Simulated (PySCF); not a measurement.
Gas-phase reaction: Al(CH3)3 + 4 HF ⇌ Al(CH3)2F + CHF3 + 6 H

Computed with PySCF and rigid-rotor harmonic-oscillator thermochemistry at 1 bar. † marks an energy on the PBE0/def2-TZVP geometry and frequencies; other levels use their own. MP2 and CCSD(T) freeze the core. 6-31G* has spherical d functions here. Open shells (unrestricted): H (multiplicity 2); the rest are closed-shell singlets. Methyl groups turn as free rotors in Al(CH3)3, Al(CH3)2F. Al(CH3)2F: computed as isolated molecules; such fragments, hydroxides, amides, oligomers or adducts are transient or little studied in the gas. MP2 isn't extrapolated to the basis-set limit; its ΔH°(298 K) is 1100.2 kJ in def2-SVP and 1232.8 kJ in def2-TZVPP. CCSD(T) isn't extrapolated to the basis-set limit. The harmonic model lacks anharmonicity and excited electronic states, which grow with temperature; levels with a mode under 35 cm⁻¹ are left out.

```tsv
level	ΔE electronic, kJ	ΔH°(298 K), kJ	ΔS°(298 K), J/K	ΔG°(1000 K), kJ
CCSD(T)/def2-SVP†	1264	1158	238	895
HF/6-31G*	895	787	238	525
HF/def2-TZVP†	1028	922	238	659
MP2/def2-SVP†	1206	1100	238	837
PBE0/def2-TZVP	1310	1204	238	941
ωB97M-V/def2-TZVP†	1345	1239	238	976
```
ΔH° is lowest at HF/6-31G* and highest at ωB97M-V/def2-TZVP†. No reference value is set beside these.
